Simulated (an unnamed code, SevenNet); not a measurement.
## How the enthalpy of formation of zinc-blende GaN (metastable phase) moves with the method

No measured value is used here.

```csv
level (code),value (eV/atom)
SevenNet-0 (SevenNet),-0.512
LDA (unnamed code),-0.764
PBE (unnamed code),___
PBEsol (unnamed code),-0.581
rVV10 (unnamed code),-0.510
r²SCAN (unnamed code),-0.646
HSE06 (unnamed code),___
PBE0 (unnamed code),-0.566
```

**Question.** Complete the blanks.

**Answer.** 
- PBE (unnamed code), value (eV/atom): -0.438
- HSE06 (unnamed code), value (eV/atom): -0.551

SevenNet-0: a reference is a gas molecule, outside the model's training data. HSE06, PBE0: the Ga reference is a metal, where hybrids are sensitive to the k mesh and can open a false gap. The unnamed code's values carry an offset: a second code gives about 0.08 eV per N atom lower. All values are static, with no zero-point or thermal part. Values are at the level's own equilibrium cell; PBE0 at the r²SCAN cell. The unnamed code's density-functional and Hartree–Fock values are scalar-relativistic unless marked +SOC, with PAW data made under PBE.

Machine-learned potentials (SevenNet-0) are trained on DFT data, which may include these solids.
